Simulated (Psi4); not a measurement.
# C2H5N (aziridine): B3LYP/def2-SVPD

What is the vertical ionisation energy of C2H5N (aziridine) at B3LYP/def2-SVPD? 

The calculation is run with Psi4 1.11.

1 further run of the same task is left out (set aside as unsound or not needed). Runs told in other sessions of the task aren't counted.

## (1) The system as given

The species is C2H5N (8 atoms), meant as a singlet with charge 0. As SMILES, `C1CN1`. Geometry: relaxed at PBE0-D4/def2-TZVP.

Bond lengths: C1–C2 1.474 Å, C1–N3 1.458 Å, C2–N3 1.458 Å, C1–H4 1.085 Å, C1–H5 1.084 Å, C2–H6 1.084 Å, C2–H7 1.085 Å, N3–H8 1.013 Å. Some angles: C1–C2–N3 59.6°, C2–C1–N3 59.6°, C1–N3–C2 60.7°, C1–C2–H6 119.8°, C1–C2–H7 117.8°, N3–C2–H6 114.9°, N3–C2–H7 118.8°, C2–C1–H4 117.8°, C2–C1–H5 119.8°, N3–C1–H4 118.8°.

## (2) Energy and forces at B3LYP/def2-SVPD

The input, input.inp:

```
memory 2.2 GB

molecule m {
  0 1
  C
  C 1 r2
  N 1 r3 2 a3
  H 1 r4 3 a4 2 d4
  H 1 r5 4 a5 3 d5
  H 2 r6 3 a6 1 d6
  H 2 r7 6 a7 3 d7
  H 3 r8 1 a8 5 d8

  r2 = 1.474395
  r3 = 1.45824
  a3 = 59.63293
  r4 = 1.085386
  a4 = 118.83205
  d4 = 107.1674
  r5 = 1.084355
  a5 = 114.75786
  d5 = -141.53611
  r6 = 1.084356
  a6 = 114.89004
  d6 = 111.35062
  r7 = 1.085381
  a7 = 114.76014
  d7 = -143.07604
  r8 = 1.013479
  a8 = 110.35909
  d8 = 146.09602
  symmetry c1
}

set basis def2-SVPD
set puream true
set e_convergence 1e-09
set d_convergence 1e-08
set scf_type pk
set dft_radial_points 99
set dft_spherical_points 590

e_tot, wfn = gradient('b3lyp', return_wfn=True)
oeprop(wfn, 'QUADRUPOLE', 'LOWDIN_CHARGES', 'DIPOLE', title='B3LYP')
print_variables()
```

Started as:

```console
$ psi4 -i input.inp -o input.out -n 1
```

input.out, shortened:

```text
[...]
  Running in c1 symmetry.
[...]
  Nuclear repulsion =   76.577793523299334
[...]
  Multiplicity = 1
[...]
  Nalpha       = 12
  Nbeta        = 12
[...]
    Number of basis functions: 100
[...]
   @RKS iter   1:  -133.58433247676362   -2.30251e-02   6.87197e-03 DIIS/ADIIS
[...]
   @RKS iter  10:  -133.83504738892213   -3.46745e-12   3.07302e-09 DIIS
[...]
    Orbital Energies [Eh]
    ---------------------
    Doubly Occupied:
       1A    -14.327556     2A    -10.216025     3A    -10.215774
       4A     -0.959333     5A     -0.655659     6A     -0.613706
       7A     -0.527657     8A     -0.475859     9A     -0.379368
      10A     -0.354489    11A     -0.342341    12A     -0.257377
[...]
  @RKS Final Energy:  -133.83504738892213
   => Energetics <=
    Nuclear Repulsion Energy =             76.5777935232993343
    One-Electron Energy =                -330.7727209291043664
    Two-Electron Energy =                 136.2244787654223046
    DFT Exchange-Correlation Energy =     -15.8645987485394269
    Empirical Dispersion Energy =           0.0000000000000000
    VV10 Nonlocal Energy =                  0.0000000000000000
    Total Energy =                       -133.8350473889221632
[...]
  -Total Gradient:
     Atom            X                  Y                   Z
    ------   -----------------  -----------------  -----------------
       1       -0.001558347175     0.001359588956     0.003039713639
       2       -0.001554954878     0.001354796532    -0.003038832000
       3        0.000769830045    -0.004007654279     0.000001257525
       4        0.004555931177     0.001292446491     0.002980114040
       5       -0.004474704845     0.001306451016     0.003062874543
       6       -0.004472479748     0.001314007658    -0.003060596329
       7        0.004556833565     0.001291813396    -0.002986087626
       8        0.002181214131    -0.003912496534     0.000001556592
[...]
 Multipole Moments:
 ------------------------------------------------------------------------------------
     Multipole            Electronic (a.u.)      Nuclear  (a.u.)        Total (a.u.)
 ------------------------------------------------------------------------------------
 L = 1.  Multiply by 2.5417464519 to convert [e a0] to [Debye]
 Dipole X            :          0.2423694           -0.7550541           -0.5126847
 Dipole Y            :          0.9845209           -1.4063961           -0.4218752
 Dipole Z            :          0.0000005            0.0000006            0.0000010
 Magnitude           :                                                    0.6639460
 L = 2.  Multiply by 1.3450342976 to convert [e a0^2] to [Debye ang]
 Quadrupole XX       :        -28.1789803           14.8606024          -13.3183779
 Quadrupole XY       :          2.0444179           -3.5789353           -1.5345174
[...]
```

Run time: 19 s. Hardware: 1 thread of Intel Xeon 6975P-C (Granite Rapids), shared host; peak memory 1.1 GiB.

## (3) The doublet cation at the same level

The input, c2h5n.json:

```json
{
  "schema_name": "qcschema_input",
  "schema_version": 1,
  "molecule": {
    "schema_name": "qcschema_molecule",
    "schema_version": 2,
    "symbols": ["C", "C", "N", "H", "H", "H", "H", "H"],
    "geometry": [-0.83516446, 0.70460328, -0.99518647, 1.32624759, 0.07804569, 0.64757135, -1.22153786, -0.71665974, 1.33386319, -0.99000862, -0.27637245, -2.78980268, -1.60694751, 2.60281428, -0.98541658, 2.13667553, 1.51748787, 1.86007632, 2.6571439, -1.33361752, -0.01787681, -1.46640858, -2.57628252, 0.94679058],
    "molecular_charge": 1,
    "molecular_multiplicity": 2,
    "fix_symmetry": "c1"
  },
  "driver": "gradient",
  "model": {
    "method": "b3lyp",
    "basis": "def2-SVPD"
  },
  "keywords": {
    "reference": "uks",
    "puream": true,
    "e_convergence": 1e-09,
    "d_convergence": 1e-08,
    "scf_type": "pk",
    "dft_radial_points": 99,
    "dft_spherical_points": 590,
    "maxiter": 100,
    "scf_properties": ["MAYER_INDICES", "WIBERG_LOWDIN_INDICES", "QUADRUPOLE"]
  }
}
```

Started as:

```console
$ psi4 --qcschema c2h5n.json -n 1 --memory 2200MB
```

stdout, shortened:

```text
[...]
  Running in c1 symmetry.
[...]
  Nuclear repulsion =   76.577779533024326
[...]
  Multiplicity = 2
[...]
  Nalpha       = 12
  Nbeta        = 11
[...]
    Number of basis functions: 100
[...]
   @UKS iter   1:  -133.36167340682158    1.99633e-01   4.67362e-03 DIIS/ADIIS
[...]
   @UKS iter  13:  -133.47437300629244   -7.67386e-12   9.00701e-09 DIIS
[...]
   @S^2 Observed:                7.533036738E-01
[...]
    Orbital Energies [Eh]
    ---------------------
    Alpha Occupied:
       1A    -14.705746     2A    -10.500561     3A    -10.500306
       4A     -1.282201     5A     -0.965292     6A     -0.889151
       7A     -0.820320     8A     -0.772136     9A     -0.667323
      10A     -0.643956    11A     -0.640556    12A     -0.604322
    Alpha Virtual:
      13A     -0.189570    14A     -0.164650    15A     -0.151996
      16A     -0.132306    17A     -0.131921    18A     -0.077291
      19A     -0.061814    20A     -0.044829    21A     -0.027653
      22A     -0.015320    23A     -0.009082    24A     -0.004235
      25A      0.010100    26A      0.026081    27A      0.038291
[...]
  @UKS Final Energy:  -133.47437300629244
   => Energetics <=
    Nuclear Repulsion Energy =             76.5777795330243265
    One-Electron Energy =                -323.6815133415615264
    Two-Electron Energy =                 129.2250673546687096
    DFT Exchange-Correlation Energy =     -15.5957065524239713
    Empirical Dispersion Energy =           0.0000000000000000
    VV10 Nonlocal Energy =                  0.0000000000000000
    Total Energy =                       -133.4743730062924385
  UHF NO Occupations:
  HONO-2 :   10  A 1.9997483
  HONO-1 :   11  A 1.9990858
[...]
  -Total Gradient:
     Atom            X                  Y                   Z
    ------   -----------------  -----------------  -----------------
       1        0.026577032446    -0.019226402831     0.000603386268
       2       -0.012670369333    -0.007844134664    -0.029226943835
       3       -0.037815570976     0.016710433449     0.056132612984
       4        0.012811951036     0.006775532459     0.002702916755
       5       -0.004425990385    -0.011863858724    -0.000919171317
       6       -0.002399726331    -0.012454246463     0.000628169414
       7       -0.002721266658     0.011279151367    -0.009101623612
       8        0.020643982091     0.016626726203    -0.020818180264
[...]
```

The result, in JSON:

```text
{
 "driver": "gradient",
 "model": {
  "method": "b3lyp",
  "basis": "def2-SVPD"
 },
 "success": true,
 "return_result": [0.02657703244574587, -0.0192264028308873, 0.0006033862682501834, -0.012670369333253509, -0.007844134663736103, -0.029226943834519015, -0.03781557097601809, 0.01671043344865887, 0.05613261298387573, 0.012811951035552742, 0.0067755324586819266, 0.0027029167552059807, -0.004425990384503045, -0.011863858724403015, -0.0009191713172273484, -0.0023997263314099876, -0.012454246462579449, 0.0006281694137881821, -0.0027212666575419098, 0.011279151366963586, -0.009101623612216156, 0.020643982091216588, 0.01662672620290645, -0.020818180263786307],
 "properties": {
  "calcinfo_nbasis": 100,
  "calcinfo_nmo": 100,
  "calcinfo_nalpha": 12,
  "calcinfo_nbeta": 11,
  "calcinfo_natom": 8,
  "nuclear_repulsion_energy": 76.57777953302433,
  "return_energy": -133.47437300629244,
  "return_gradient": [0.02657703244574587, -0.0192264028308873, 0.0006033862682501834, -0.012670369333253509, -0.007844134663736103, -0.029226943834519015, -0.03781557097601809, 0.01671043344865887, 0.05613261298387573, 0.012811951035552742, 0.0067755324586819266, 0.0027029167552059807, -0.004425990384503045, -0.011863858724403015, -0.0009191713172273484, -0.0023997263314099876, -0.012454246462579449, 0.0006281694137881821, -0.0027212666575419098, 0.011279151366963586, -0.009101623612216156, 0.020643982091216588, 0.01662672620290645, -0.020818180263786307],
  "scf_one_electron_energy": -323.6815133415615,
  "scf_two_electron_energy": 129.2250673546687,
  "scf_xc_energy": -15.595706552423971,
  "scf_dipole_moment": [0.10301648432328259, -0.3232679641451359, -0.2588617141891074],
  "scf_total_energy": -133.47437300629244,
  "scf_total_gradient": [0.02657703244574587, -0.0192264028308873, 0.0006033862682501834, -0.012670369333253509, -0.007844134663736103, -0.029226943834519015, -0.03781557097601809, 0.01671043344865887, 0.05613261298387573, 0.012811951035552742, 0.0067755324586819266, 0.0027029167552059807, -0.004425990384503045, -0.011863858724403015, -0.0009191713172273484, -0.0023997263314099876, -0.012454246462579449, 0.0006281694137881821, -0.0027212666575419098, 0.011279151366963586, -0.009101623612216156, 0.020643982091216588, 0.01662672620290645, -0.020818180263786307],
  "scf_iterations": 13
 }
}
```

Run time: 33 s. Hardware: 1 thread of Intel Xeon 6975P-C (Granite Rapids), shared host; peak memory 1.1 GiB.

## (4) What came out

At B3LYP/def2-SVPD:

```
                                          quantity          value
                       singlet C2H5N: total energy  -133.83505 Eh
                      singlet C2H5N: dipole moment         1.69 D
                        singlet C2H5N: HOMO energy       -7.00 eV
                        singlet C2H5N: LUMO energy        0.58 eV
                      singlet C2H5N: HOMO–LUMO gap        7.59 eV
           singlet C2H5N: largest force on an atom     0.288 eV/Å
                      doublet cation: total energy  -133.47437 Eh
doublet cation: HOMO energy (highest over α and β)      -16.44 eV
 doublet cation: LUMO energy (lowest over α and β)      -12.63 eV
                              doublet cation: ⟨S²⟩          0.753
          doublet cation: largest force on an atom     3.585 eV/Å
vertical ionisation energy (to the doublet cation)       9.814 eV
```

**Reading.** The vertical ionisation energy comes to 9.81 eV (947 kJ/mol). The largest force (singlet C2H5N) is 0.29 eV/Å: the shape isn't a stationary point for this species at this level. −ε(HOMO) before ionisation, 7.00 eV, is 2.81 eV below this ionisation energy.
